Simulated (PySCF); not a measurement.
## The first ionisation energy along the halogens

All values are computed (PySCF 2.14, energy differences of UHF-based or UKS calculations, no spin-orbit coupling). Values in eV. The last column holds reference values (NIST; (s) semi-empirical, (t) theoretical, else measured). Unmarked ones compare directly (S terms, centres of terms, or small fine structure); those marked * lie between the lowest fine-structure levels and include a spin-orbit shift.

```json
{"element": "F (x2c-TZVPPall, spin-free X2C)", "configurations": "[He] 2s2 2p5 → [He] 2s2 2p4", "SCS-MP2 (valence and next inner shell)": "17.183", "MP2 (valence)": "17.195", "SCS-MP2 (valence)": "17.180", "PBE": "17.603", "r2SCAN": "17.504", "ROHF": "15.694", "reference": "17.427"}
{"element": "Br (x2c-TZVPPall, spin-free X2C)", "configurations": "[Ar] 3d10 4s2 4p5 → [Ar] 3d10 4s2 4p4", "SCS-MP2 (valence and next inner shell)": "11.568", "MP2 (valence)": "11.539", "SCS-MP2 (valence)": "11.537", "PBE": "11.785", "r2SCAN": "11.865", "ROHF": "10.740", "reference": "11.844"}
{"element": "I (x2c-TZVPPall, spin-free X2C)", "configurations": "[Kr] 4d10 5s2 5p5 → [Kr] 4d10 5s2 5p4", "SCS-MP2 (valence and next inner shell)": "10.337", "MP2 (valence)": "10.268", "SCS-MP2 (valence)": "10.265", "PBE": "10.526", "r2SCAN": "10.600", "ROHF": "9.607", "reference": "10.519"}
{"element": "At (x2c-TZVPPall, spin-free X2C)", "configurations": "[Xe] 4f14 5d10 6s2 6p5 → [Xe] 4f14 5d10 6s2 6p4", "SCS-MP2 (valence and next inner shell)": "9.755", "MP2 (valence)": "9.666", "SCS-MP2 (valence)": "9.669", "PBE": "9.960", "r2SCAN": "9.951", "ROHF": "9.025", "reference": "9.318 *"}
```

Task: Fill in the row of Cl (x2c-TZVPPall, spin-free X2C) ([Ne] 3s2 3p5 → [Ne] 3s2 3p4).

Result: SCS-MP2 (valence and next inner shell) 12.707; MP2 (valence) 12.703; SCS-MP2 (valence) 12.702; PBE 12.939; r2SCAN 12.994; ROHF 11.782; reference 12.974 (eV).

For At a determinant mixes LS terms or the coupling is close to jj, so these rows are model values.

"Valence" correlates the outer s and p shells and, in groups 3 to 12 and the f block, the outer d or f shell, open or full, or the next shell where the ion has no valence electron left; the wider scheme adds the next inner shell.
